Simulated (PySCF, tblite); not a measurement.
# C4H8O: changes of charge

Aim: compute the changes of charge of C4H8O (`CC[C@H]1CO1`).

Programs: tblite 0.8.0 and PySCF 2.14.0, with routines of our own; each step states its level. All values are computed. Atoms count from 0.

### Step 1. The starting structure

13 atoms, charge 0, multiplicity 1; geometry from: start built from the parent or by distance geometry.

### Step 2. Optimising the geometry with GFN2-xTB

What the job is given:

```
{"job": {"kind": "relax", "xc": "GFN2-xTB", "basis": "xTB"}, "charge": 0, "multiplicity": 1}
C      1.543000     0.622900     0.121800
C      0.456200     0.023800    -0.795400
C     -0.503500    -0.787100     0.022000
C     -1.773800    -0.134600     0.551500
O     -1.794600    -0.949000    -0.611100
H      2.237800     1.196200    -0.475300
H      1.075200     1.312000     0.848500
H      2.081800    -0.136400     0.683400
H      0.957600    -0.649200    -1.506000
H     -0.043000     0.808900    -1.330400
H     -0.100600    -1.642600     0.511500
H     -1.922400     0.911700     0.464000
H     -2.222500    -0.575700     1.480200
```

Run with:

```console
$ OMP_NUM_THREADS=1 python redox_run.py task.json out
```

The driver reads the jobs from task.json and runs them one after another.

Log:

```text
step      E/eV     max force
  0    -453.73111    3.235
  1    -453.87762    1.220
  2    -453.90270    0.378
  3    -453.91363    0.305
  4    -453.91987    0.180
  5    -453.92192    0.130
  6    -453.92336    0.114
  7    -453.92460    0.114
  8    -453.92540    0.103
  9    -453.92586    0.088
 10    -453.92623    0.067
 11    -453.92657    0.074
 12    -453.92686    0.045
 13    -453.92707    0.037
 14    -453.92725    0.041
 15    -453.92743    0.049
 16    -453.92760    0.040
 17    -453.92777    0.036
 18    -453.92791    0.028
 19    -453.92803    0.033
 20    -453.92813    0.027
 21    -453.92822    0.023
 22    -453.92832    0.026
 23    -453.92842    0.034
 24    -453.92850    0.031
 25    -453.92855    0.017
 26    -453.92857    0.012
 27    -453.92858    0.009
```

Along the way:

| step | energy from step 0 (eV) | largest force (eV/Å) |
| --- | --- | --- |
| 0 | 0.0000 | 3.2347 |
| 1 | -0.1465 | 1.2201 |
| 2 | -0.1716 | 0.3782 |
| 3 | -0.1825 | 0.3047 |
| 4 | -0.1888 | 0.1804 |
| 5 | -0.1908 | 0.1303 |
| 6 | -0.1923 | 0.1137 |
| 7 | -0.1935 | 0.1137 |
| 8 | -0.1943 | 0.1034 |
| 9 | -0.1947 | 0.0875 |
| 10 | -0.1951 | 0.0673 |
| 11 | -0.1955 | 0.0735 |
| 12 | -0.1957 | 0.0448 |
| 13 | -0.1960 | 0.0372 |
| 14 | -0.1961 | 0.0407 |
| 15 | -0.1963 | 0.0488 |
| 16 | -0.1965 | 0.0403 |
| 17 | -0.1967 | 0.0356 |
| 18 | -0.1968 | 0.0284 |
| 19 | -0.1969 | 0.0330 |
| 20 | -0.1970 | 0.0269 |
| 21 | -0.1971 | 0.0226 |
| 22 | -0.1972 | 0.0260 |
| 23 | -0.1973 | 0.0345 |
| 24 | -0.1974 | 0.0308 |
| 25 | -0.1974 | 0.0175 |
| 26 | -0.1975 | 0.0123 |
| 27 | -0.1975 | 0.0090 |

Distances of close pairs at the start and the end, largest changes first:

| bond | before (Å) | after (Å) | change (Å) |
| --- | --- | --- | --- |
| C2–C3 | 1.523 | 1.464 | -0.059 |
| C2–O4 | 1.447 | 1.397 | -0.050 |
| C3–H12 | 1.122 | 1.084 | -0.038 |
| C2–H10 | 1.065 | 1.089 | +0.024 |
| C3–H11 | 1.060 | 1.084 | +0.024 |
| C3–O4 | 1.420 | 1.399 | -0.020 |
| C1–H9 | 1.073 | 1.092 | +0.018 |
| C0–C1 | 1.543 | 1.525 | -0.018 |

The final coordinates are the input of the step that follows.

### Step 3. Harmonic vibrations with GFN2-xTB

What the job is given:

```
{"job": {"kind": "ir", "xc": "GFN2-xTB", "basis": "xTB"}, "charge": 0, "multiplicity": 1}
C      1.526113     0.632668     0.132561
C      0.471985     0.027817    -0.789008
C     -0.536063    -0.779172    -0.003760
C     -1.727092    -0.150997     0.571604
O     -1.804744    -0.976656    -0.555263
H      2.250788     1.198346    -0.447107
H      1.063066     1.299485     0.856409
H      2.053043    -0.149490     0.674468
H      0.950318    -0.622745    -1.524526
H     -0.052326     0.817218    -1.330976
H     -0.127415    -1.648427     0.509708
H     -1.909061     0.902451     0.391809
H     -2.167388    -0.549525     1.478627
```

Log:

```text
mode    cm-1     km/mol
  1      83.3      2.33
  2     206.2      0.26
  3     239.9      3.81
  4     396.7      1.14
  5     459.6      7.58
  6     812.6      5.39
  7     838.4      4.77
  8     944.6      2.83
  9     979.2     28.88
 10    1006.4     12.35
 11    1046.3      5.73
 12    1085.0      7.02
 13    1094.5      2.75
 14    1113.1      6.98
 15    1133.8     12.58
 16    1161.3      3.03
 17    1236.4      2.57
 18    1271.9     10.38
 19    1322.3      1.51
 20    1411.1     14.31
 21    1412.4      0.73
 22    1483.9      1.57
 23    1494.4     23.06
 24    1498.8      4.15
 25    1504.6      7.50
 26    2971.2     15.88
 27    2979.8     34.87
 28    2994.0     27.26
 29    3031.8     21.51
 30    3034.7     13.34
 31    3037.4     82.62
 32    3039.6     43.29
 33    3046.9     28.13
ZPE 295.311  H(298)-E 312.764  G(298)-E 220.101 kJ/mol  S 310.79 J/(mol K)
```

The strongest bands and the atoms that carry them (share of the mass-weighted mode):

| cm⁻¹ | km/mol | atoms |
| --- | --- | --- |
| 979 | 28.9 | C2 32 %, O4 22 %, C3 19 %, H11 10 % |
| 1494 | 23.1 | C3 24 %, C2 24 %, H11 17 %, H12 16 % |
| 2980 | 34.9 | H8 68 %, H10 19 % |
| 2994 | 27.3 | H9 77 %, H8 11 % |
| 3032 | 21.5 | H12 68 %, H11 27 % |
| 3037 | 82.6 | H11 32 %, H7 24 %, H6 24 % |
| 3040 | 43.3 | H6 48 %, H7 39 % |
| 3047 | 28.1 | H5 88 % |

### Step 4. Relaxing the molecule at PBE0-D3(BJ)/def2-SVP

The job, as its differences from that of step 3:

```diff
@@ -1,2 +1,2 @@
-{"job": {"kind": "ir", "xc": "GFN2-xTB", "basis": "xTB"}, "charge": 0, "multiplicity": 1}
+{"job": {"xc": "PBE0", "basis": "def2-SVP", "d3": "d3bj", "grid": 1, "kind": "geom"}, "charge": 0, "multiplicity": 1}
 C      1.526113     0.632668     0.132561
```

Log:

```text
step   0  E = -231.98652209  max force = 0.013591
step   1  E = -231.98788030  max force = 0.002419
step   2  E = -231.98791221  max force = 0.000383
step   3  E = -231.98791738  max force = 0.000316
optimisation converged
```

Run time: 15 s. Hardware: 1 thread of Arm Neoverse V1, shared host; peak memory 0.46 GiB.

Relaxation path:

| step | energy from step 0 (eV) | largest force component (eV/Å) |
| --- | --- | --- |
| 0 | 0.0000 | 0.6989 |
| 1 | -0.0370 | 0.1244 |
| 2 | -0.0378 | 0.0197 |
| 3 | -0.0380 | 0.0162 |

Close pairs (by a distance rule), those that changed most:

| bond | before (Å) | after (Å) | change (Å) |
| --- | --- | --- | --- |
| C3–H11 | 1.084 | 1.098 | +0.014 |
| C0–H7 | 1.088 | 1.102 | +0.014 |
| C0–H6 | 1.088 | 1.101 | +0.014 |
| C3–H12 | 1.084 | 1.098 | +0.014 |
| C2–O4 | 1.397 | 1.411 | +0.013 |
| C0–H5 | 1.087 | 1.100 | +0.013 |
| C2–H10 | 1.089 | 1.101 | +0.012 |
| C3–O4 | 1.399 | 1.411 | +0.012 |

The end geometry stands in the next job.

| at the end point | value |
| --- | --- |
| point group (found at 0.08 Å tolerance) | C1 |
| rotational constants (GHz, main isotopes) | 13.445, 3.140, 2.867 |
| dipole moment (D) | 1.94 |

### Step 5. Harmonic vibrations (C₄H₈O): PBE0-D3(BJ)/def2-SVP

What the job is given:

```
{"job": {"xc": "PBE0", "basis": "def2-SVP", "d3": "d3bj", "grid": 2, "kind": "hessian"}, "charge": 0, "multiplicity": 1}
C      1.569912     0.611176     0.133182
C      0.468452     0.047778    -0.752000
C     -0.542061    -0.753991     0.020737
C     -1.778738    -0.160063     0.531613
O     -1.783211    -0.998225    -0.603306
H      2.310985     1.169376    -0.457470
H      1.162097     1.296602     0.892605
H      2.107845    -0.189009     0.666074
H      0.901809    -0.598038    -1.534581
H     -0.063996     0.855475    -1.279823
H     -0.134375    -1.618878     0.567155
H     -1.979996     0.902735     0.340393
H     -2.255432    -0.568984     1.431976
```

Log:

```text
coarse grid: 10392 points
cycle   1  E = -231.8822906257  dE =  5.494e-01  |g| = 5.545e-01  |ddm| = 3.488e+00
cycle   2  E = -231.8020659264  dE =  8.022e-02  |g| = 8.613e-01  |ddm| = 1.572e+00
cycle   3  E = -231.9464348077  dE = -1.444e-01  |g| = 8.710e-02  |ddm| = 1.031e+00
cycle   4  E = -231.9479120846  dE = -1.477e-03  |g| = 3.299e-02  |ddm| = 1.008e-01
cycle   5  E = -231.9481808486  dE = -2.688e-04  |g| = 4.342e-03  |ddm| = 3.622e-02
cycle   6  E = -231.9481846676  dE = -3.819e-06  |g| = 1.803e-03  |ddm| = 6.048e-03
final grid: 99016 points
cycle   7  E = -231.9879466372  dE = -1.560e-05  |g| = 1.042e-02  |ddm| = 2.291e-02
cycle   8  E = -231.9879135637  dE =  3.307e-05  |g| = 1.665e-02  |ddm| = 2.372e-02
cycle   9  E = -231.9879694276  dE = -5.586e-05  |g| = 1.233e-03  |ddm| = 1.556e-02
cycle  10  E = -231.9879697814  dE = -3.538e-07  |g| = 1.380e-04  |ddm| = 1.422e-03
cycle  11  E = -231.9879697854  dE = -3.960e-09  |g| = 5.013e-05  |ddm| = 2.078e-04
cycle  12  E = -231.9879697859  dE = -5.559e-10  |g| = 1.769e-05  |ddm| = 6.588e-05
cycle  13  E = -231.9879697860  dE = -7.282e-11  |g| = 2.297e-06  |ddm| = 1.996e-05
converged SCF energy = -231.9879697860

mode    cm-1
  1     102.5
  2     218.9
  3     243.7
  4     405.0
  5     467.0
  6     778.5
  7     824.7
  8     921.7
  9     950.8
 10     966.7
 11    1057.4
 12    1080.2
 13    1134.6
 14    1153.7
 15    1172.7
 16    1191.1
 17    1264.2
 18    1298.8
 19    1343.8
 20    1400.0
 21    1447.4
 22    1461.5
 23    1470.1
 24    1483.1
 25    1546.5
 26    3055.6
 27    3064.1
 28    3096.8
 29    3105.0
 30    3119.7
 31    3146.9
 32    3157.3
 33    3196.2
ZPE 301.016  H(298)-E 318.298  G(298)-E 225.989 kJ/mol  S 309.61 J/(mol K)
```

Wall time 2.9 min (1 thread of Arm Neoverse V1, shared host); peak memory 1.6 GiB.

Zero-point energy 301.02 kJ/mol (xTB gave 295.31).

### Step 6. Single point (C4H8O): wB97X-D3(BJ)/ma-def2-TZVP

Geometry: PBE0-D3(BJ)/def2-SVP.

The job, as its differences from that of step 5:

```diff
@@ -1,2 +1,2 @@
-{"job": {"xc": "PBE0", "basis": "def2-SVP", "d3": "d3bj", "grid": 2, "kind": "hessian"}, "charge": 0, "multiplicity": 1}
+{"job": {"kind": "sp", "xc": "wB97X", "basis": "ma-def2-TZVP", "d3": "d3bj", "grid": 2}, "charge": 0, "multiplicity": 1}
 C      1.569912     0.611176     0.133182
```

Log:

```text
coarse grid: 10392 points
cycle   1  E = -232.5495778894  dE =  8.265e-01  |g| = 6.104e-01  |ddm| = 2.453e+00
cycle   2  E = -232.5315731794  dE =  1.800e-02  |g| = 7.422e-01  |ddm| = 9.528e-01
cycle   3  E = -232.6244266558  dE = -9.285e-02  |g| = 4.531e-02  |ddm| = 5.087e-01
cycle   4  E = -232.6248329497  dE = -4.063e-04  |g| = 1.777e-02  |ddm| = 5.920e-02
cycle   5  E = -232.6249068335  dE = -7.388e-05  |g| = 5.187e-03  |ddm| = 2.324e-02
cycle   6  E = -232.6249137649  dE = -6.931e-06  |g| = 5.495e-04  |ddm| = 6.459e-03
final grid: 99016 points
cycle   7  E = -232.6147629134  dE = -4.830e-05  |g| = 5.462e-03  |ddm| = 4.906e-02
cycle   8  E = -232.6147615168  dE =  1.397e-06  |g| = 6.280e-03  |ddm| = 6.694e-03
cycle   9  E = -232.6147679710  dE = -6.454e-06  |g| = 4.135e-04  |ddm| = 3.617e-03
cycle  10  E = -232.6147680033  dE = -3.229e-08  |g| = 1.745e-04  |ddm| = 5.855e-04
cycle  11  E = -232.6147680106  dE = -7.375e-09  |g| = 2.606e-05  |ddm| = 2.400e-04
converged SCF energy = -232.6147680106
```

Wall time 14 s (1 thread of Arm Neoverse V1, shared host); peak memory 0.72 GiB.

Orbitals, density, ELF and potential are computed afterwards from the orbital file.

Frontier orbitals at wB97X/ma-def2-TZVP, with the share of their density that lies nearest to each atom:

| orbital | energy (eV) | lies on |
| --- | --- | --- |
| HOMO | -10.36 | O4 68 %; H10, H12 about 6 % each |
| LUMO | 1.06 | H6, H11 about 18 % each; H5, H7, H12 about 14 % each; H10 8 % |

ELF in a plane through or near 7 of the atoms.

Ten even steps from '0' (0.00) to '9' (1.00):
```
0000000000000000000000000000
0000000000000000000000000000
0000000000000000000000000000
0000000002220000000000000000
0000000049995000000000000000
0000000179998200000011000000
0000000179998200112345410000
0000244469995001444678640000
0001799972562013752488630000
0002999981385345847165210000
0001899966862686456852000000
0000255413532386564674000000
0000000004898643572586200000
0000000029999610378876200000
0000000059999700145653000000
0000000029999600011210000000
0000000002564100000000000000
0000000000000000000000000000
0000000000000000000000000000
0000000000000000000000000000
```
The map spans 10.4 Å across and 8.4 Å up, centred on the molecule. Atoms in the plane (x, y in Å): C0 (-1.6, 0.4), C1 (-0.6, -0.6), C3 (1.8, 0.4), O4 (1.9, -1.0), H5 (-2.6, 0.2), H6 (-1.3, 1.5), H8 (-0.9, -1.6).

On the surface of density 0.002 e/bohr³ the electrostatic potential runs from -1.53 V near O4 to 0.87 V near H11.

### Step 7. Single point (C₄H₈O+ (doublet)): wB97X-D3(BJ)/ma-def2-TZVP

Geometry: PBE0-D3(BJ)/def2-SVP, that of another charge or spin state.

The job, as its differences from that of step 6:

```diff
@@ -1,2 +1,2 @@
-{"job": {"kind": "sp", "xc": "wB97X", "basis": "ma-def2-TZVP", "d3": "d3bj", "grid": 2}, "charge": 0, "multiplicity": 1}
+{"job": {"kind": "sp", "xc": "wB97X", "basis": "ma-def2-TZVP", "d3": "d3bj", "grid": 2}, "charge": 1, "multiplicity": 2}
 C      1.569912     0.611176     0.133182
```

Log:

```text
final grid: 99016 points
cycle   1  E = -232.2366891222  dE = -1.209e-09  |g| = 1.332e-05  |ddm| = 4.356e-05
converged SCF energy = -232.2366891222
```

Run time: 72 s. Hardware: 1 thread of Arm Neoverse V1, shared host; peak memory 0.82 GiB.

### Step 8. Relaxing the molecule with GFN2-xTB

This step treats C4H8O+ (doublet), labelled `CC[C@H]1C[O+]1` (the label fixes atoms and charge, not where charge and spin sit).

What the job is given:

```
{"job": {"kind": "relax", "xc": "GFN2-xTB", "basis": "xTB"}, "charge": 1, "multiplicity": 2}
C      1.586200     0.605100     0.127900
C      0.457700     0.056400    -0.775000
C     -0.524600    -0.761600     0.023900
C     -1.781200    -0.145400     0.511000
O     -1.786400    -1.002100    -0.592000
H      2.300000     1.167700    -0.466200
H      1.162500     1.302400     0.881600
H      2.119300    -0.180000     0.671100
H      0.910800    -0.604900    -1.535800
H     -0.073400     0.852800    -1.274500
H     -0.141300    -1.622800     0.560300
H     -1.988400     0.896000     0.340300
H     -2.266600    -0.566600     1.448600
```

Log:

```text
step      E/eV     max force
  0    -439.34870    1.765
  1    -439.46051    0.785
  2    -439.47911    0.367
  3    -439.48837    0.271
  4    -439.50146    0.284
  5    -439.50601    0.218
  6    -439.50995    0.171
  7    -439.51280    0.123
  8    -439.51556    0.148
  9    -439.51736    0.131
 10    -439.51892    0.096
 11    -439.52031    0.085
 12    -439.52154    0.076
 13    -439.52263    0.087
 14    -439.52390    0.097
 15    -439.52570    0.127
 16    -439.52771    0.131
 17    -439.52921    0.087
 18    -439.53015    0.087
 19    -439.53103    0.102
 20    -439.53223    0.100
 21    -439.53351    0.103
 22    -439.53450    0.084
 23    -439.53529    0.089
 24    -439.53635    0.106
 25    -439.53794    0.122
 26    -439.53967    0.115
 27    -439.54090    0.089
 28    -439.54173    0.095
 29    -439.54270    0.101
 30    -439.54445    0.137
 31    -439.54753    0.190
 32    -439.55198    0.194
 33    -439.55691    0.205
 34    -439.56136    0.230
 35    -439.56257    0.372
 36    -439.56951    0.238
 37    -439.57438    0.149
 38    -439.58073    0.168
 39    -439.58466    0.125
 40    -439.58653    0.147
 41    -439.58795    0.093
 42    -439.58885    0.076
 43    -439.58987    0.074
 44    -439.59043    0.077
 45    -439.59125    0.072
 46    -439.59205    0.075
 47    -439.59325    0.086
 48    -439.59454    0.090
 49    -439.59567    0.087
 50    -439.59658    0.074
 51    -439.59751    0.077
 52    -439.59831    0.110
 53    -439.59907    0.074
 54    -439.59959    0.037
 55    -439.59983    0.031
 56    -439.59992    0.031
 57    -439.60015    0.032
 58    -439.60034    0.027
 59    -439.60057    0.034
 60    -439.60075    0.041
 61    -439.60097    0.046
 62    -439.60128    0.045
 63    -439.60175    0.052
 64    -439.60228    0.052
 65    -439.60269    0.054
 66    -439.60300    0.046
 67    -439.60340    0.046
 68    -439.60409    0.071
 69    -439.60503    0.080
 70    -439.60583    0.061
 71    -439.60634    0.049
 72    -439.60661    0.042
 73    -439.60685    0.045
 74    -439.60709    0.040
 75    -439.60728    0.025
 76    -439.60738    0.021
 77    -439.60742    0.016
 78    -439.60744    0.014
 79    -439.60746    0.009
```

Along the way: (not every step is listed)

| step | energy from step 0 (eV) | largest force (eV/Å) |
| --- | --- | --- |
| 0 | 0.0000 | 1.7651 |
| 1 | -0.1118 | 0.7850 |
| 2 | -0.1304 | 0.3672 |
| 3 | -0.1397 | 0.2712 |
| 4 | -0.1528 | 0.2843 |
| 5 | -0.1573 | 0.2184 |
| 6 | -0.1612 | 0.1708 |
| 7 | -0.1641 | 0.1232 |
| 8 | -0.1669 | 0.1480 |
| 14 | -0.1752 | 0.0966 |
| 20 | -0.1835 | 0.1000 |
| 26 | -0.1910 | 0.1152 |
| 32 | -0.2033 | 0.1936 |
| 38 | -0.2320 | 0.1678 |
| 44 | -0.2417 | 0.0773 |
| 50 | -0.2479 | 0.0745 |
| 56 | -0.2512 | 0.0312 |
| 62 | -0.2526 | 0.0451 |
| 68 | -0.2554 | 0.0707 |
| 74 | -0.2584 | 0.0395 |
| 75 | -0.2586 | 0.0255 |
| 76 | -0.2587 | 0.0210 |
| 77 | -0.2587 | 0.0164 |
| 78 | -0.2587 | 0.0144 |
| 79 | -0.2588 | 0.0095 |

Close pairs (by a distance rule), those that changed most:

| bond | before (Å) | after (Å) | change (Å) |
| --- | --- | --- | --- |
| C0–C1 | 1.546 | 1.496 | -0.050 |
| C3–H12 | 1.137 | 1.089 | -0.047 |
| C2–O4 | 1.425 | 1.384 | -0.041 |
| C1–H9 | 1.080 | 1.108 | +0.029 |
| C3–O4 | 1.397 | 1.372 | -0.025 |
| C0–H6 | 1.111 | 1.092 | -0.019 |
| C2–C3 | 1.482 | 1.497 | +0.015 |
| C3–H11 | 1.075 | 1.089 | +0.013 |

The final coordinates are the input of the step that follows.

### Step 9. Harmonic vibrations with GFN2-xTB

What the job is given:

```
{"job": {"kind": "ir", "xc": "GFN2-xTB", "basis": "xTB"}, "charge": 1, "multiplicity": 2}
C      1.781502     0.475134     0.037132
C      0.431042     0.221529    -0.554305
C     -0.533476    -0.556837     0.294002
C     -2.005796    -0.285814     0.280868
O     -1.438075    -1.308460    -0.435377
H      2.341004     1.186114    -0.570783
H      1.717349     0.810877     1.074142
H      2.394633    -0.435477     0.058694
H      0.518856    -0.246035    -1.551280
H     -0.074304     1.178039    -0.795694
H     -0.144305    -1.002859     1.208304
H     -2.466064     0.499986    -0.315712
H     -2.547850    -0.539270     1.191109
```

Log:

```text
mode    cm-1     km/mol
  1      67.1      3.98
  2     190.4     14.96
  3     264.8      0.85
  4     336.3     12.80
  5     408.1      6.69
  6     664.8     29.04
  7     759.8     85.41
  8     860.4     45.55
  9     881.8     78.87
 10     947.0     40.00
 11     983.6      8.21
 12    1006.5      3.86
 13    1014.8     23.64
 14    1052.4     10.41
 15    1077.6     30.74
 16    1110.1     30.52
 17    1131.8     21.46
 18    1212.1      7.76
 19    1241.2     11.32
 20    1280.3     69.10
 21    1339.4     97.86
 22    1344.5    429.16
 23    1366.8     41.62
 24    1404.5     18.12
 25    1420.3     35.13
 26    2765.6     39.52
 27    2854.4     35.32
 28    2903.6     98.85
 29    2967.1     56.75
 30    2977.2     98.11
 31    2992.8     80.54
 32    2999.8     12.92
 33    3021.2     33.05
ZPE 280.214  H(298)-E 298.534  G(298)-E 202.862 kJ/mol  S 320.89 J/(mol K)
```

The strongest bands and the atoms that carry them (share of the mass-weighted mode):

| cm⁻¹ | km/mol | atoms |
| --- | --- | --- |
| 760 | 85.4 | H12 40 %, H11 17 %, C1 11 % |
| 882 | 78.9 | C2 23 %, H5 17 %, C3 13 %, H6 10 % |
| 1280 | 69.1 | H8 32 %, H9 19 %, C1 14 % |
| 1339 | 97.9 | H6 24 %, H7 18 %, H12 12 %, H11 12 % |
| 1344 | 429.2 | H5 30 %, H7 22 %, H6 18 % |
| 2904 | 98.8 | H7 89 % |
| 2977 | 98.1 | H10 51 %, H12 36 % |
| 2993 | 80.5 | H6 82 % |

### Step 10. Relaxing the molecule at PBE0-D3(BJ)/def2-SVP

This step treats C4H8O+ (doublet), labelled `CC[C@H]1C[O+]1` (the label fixes atoms and charge, not where charge and spin sit).

The job, as its differences from that of step 9:

```diff
@@ -1,2 +1,2 @@
-{"job": {"kind": "ir", "xc": "GFN2-xTB", "basis": "xTB"}, "charge": 1, "multiplicity": 2}
+{"job": {"xc": "PBE0", "basis": "def2-SVP", "d3": "d3bj", "grid": 1, "kind": "geom"}, "charge": 1, "multiplicity": 2}
 C      1.781502     0.475134     0.037132
```

Log:

```text
step   0  E = -231.62003147  max force = 0.019913
step   1  E = -231.62406486  max force = 0.007516
step   2  E = -231.62498444  max force = 0.007300
step   3  E = -231.62433416  max force = 0.013966
step   4  E = -231.62682390  max force = 0.005411
step   5  E = -231.62722512  max force = 0.003532
step   6  E = -231.62744715  max force = 0.002283
step   7  E = -231.62753473  max force = 0.001610
step   8  E = -231.62765466  max force = 0.001877
step   9  E = -231.62772126  max force = 0.002244
step  10  E = -231.62778922  max force = 0.001999
step  11  E = -231.62789456  max force = 0.001371
step  12  E = -231.62794984  max force = 0.001524
step  13  E = -231.62797958  max force = 0.000917
step  14  E = -231.62798722  max force = 0.000727
step  15  E = -231.62796350  max force = 0.000322
step  16  E = -231.62798183  max force = 0.000246
step  17  E = -231.62797368  max force = 0.000399
step  18  E = -231.62797825  max force = 0.000340
step  19  E = -231.62797866  max force = 0.000381
optimisation converged
```

Wall time 2 min (1 thread of Arm Neoverse V1, shared host); peak memory 0.46 GiB.

Relaxation path: (the energy doesn't fall at every step)

| step | energy from step 0 (eV) | largest force component (eV/Å) |
| --- | --- | --- |
| 0 | 0.0000 | 1.0240 |
| 1 | -0.1098 | 0.3865 |
| 2 | -0.1348 | 0.3754 |
| 3 | -0.1171 | 0.7182 |
| 4 | -0.1848 | 0.2782 |
| 5 | -0.1957 | 0.1816 |
| 6 | -0.2018 | 0.1174 |
| 7 | -0.2042 | 0.0828 |
| 8 | -0.2074 | 0.0965 |
| 9 | -0.2092 | 0.1154 |
| 10 | -0.2111 | 0.1028 |
| 11 | -0.2140 | 0.0705 |
| 12 | -0.2155 | 0.0784 |
| 13 | -0.2163 | 0.0472 |
| 14 | -0.2165 | 0.0374 |
| 15 | -0.2158 | 0.0166 |
| 16 | -0.2163 | 0.0126 |
| 17 | -0.2161 | 0.0205 |
| 18 | -0.2162 | 0.0175 |
| 19 | -0.2163 | 0.0196 |

Distances of close pairs at the start and the end, largest changes first:

| bond | before (Å) | after (Å) | change (Å) |
| --- | --- | --- | --- |
| C2–C3 | 1.497 | 1.692 | +0.195 |
| C0–C1 | 1.496 | 1.548 | +0.052 |
| C1–C2 | 1.502 | 1.461 | -0.041 |
| C3–O4 | 1.372 | 1.352 | -0.019 |
| C2–O4 | 1.384 | 1.367 | -0.017 |
| C2–H10 | 1.089 | 1.103 | +0.014 |
| C3–H12 | 1.089 | 1.101 | +0.011 |
| C3–H11 | 1.089 | 1.097 | +0.009 |

The end geometry stands in the next job.

| at the end point | value |
| --- | --- |
| point group (found at 0.08 Å tolerance) | C1 |
| rotational constants (GHz, main isotopes) | 15.344, 2.934, 2.771 |
| ⟨S²⟩ | 0.754 |

(Part 1 of 2 ends here.)
